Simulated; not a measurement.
The input, for the program:

```yaml
crystal:
  periodic: [false, false, false]
  atoms:
    - {symbol: Si, position_ang: [0.000000, 0.000000, 1.638136]}
    - {symbol: Ge, position_ang: [0.000000, 0.000000, -0.703890]}
    - {symbol: H, position_ang: [0.000000, 1.191949, 2.541160]}
    - {symbol: H, position_ang: [0.000000, -1.191949, 2.541160]}
basis:
  gaussian: {orbitals: STO-3G, point_charges: [{charge: -1.00, position_ang: [3.126, 0.991, 0.689]}]}
correlation: {active_space: {window: {electrons: 2, orbitals: 2}, states: [{multiplicity: 2, weights: [1, 1, 1, 1, 1, 1, 1, 1, 1, 1, 1, 1, 1, 1, 1, 1, 1, 1, 1, 1, 1, 1, 1, 1, 1, 1, 1, 1, 1, 1]}]}}
scf: {omitted_lower_state_checks: [cluster_reference]}
```

```sh
$ dft run in.yaml --threads 1 --pin off --events-out ev --progress --plain --max-ram 2393MiB
```

Problem. One thing in this input was set wrong on purpose, beside settings that are merely unusual. What is the gravest fault, and what does the program do?

Solution. Impossible set of states or weights. How the run ends: stopped by an error.
```
these checks for a lower state are left out or cut short: cluster_reference
399 factors; integrals over basis functions are off by at most 3.4e-8 eV
mean field evaluation 1: about -63629.5912 eV, gradient 7.8e0 eV
mean field evaluation 2: about -63629.5914 eV, gradient 7.8e0 eV
mean field evaluation 4: about -63629.9132 eV, gradient 1.2e0 eV
mean field evaluation 8: about -63629.9222 eV, gradient 1.7e-6 eV
mean field -63629.92215721 eV, -2338.3565093670 hartree, gradient 6.7e-6 eV, S^2 0.000000; 0 other end points of the search recorded, 0 dependent functions left out
reference -63629.92215721 eV, -2338.3565093670 hartree; 24, 24 occupied and 5, 5 virtual orbitals, 399 factors
Error: 2 electrons in 2 orbitals have no state of multiplicity 2
```

Timing: the run behind this (4 atoms in its input) lasted 0.18 s of wall time on one thread of Arm Neoverse V2. The host was shared with other jobs. The program was a development build.
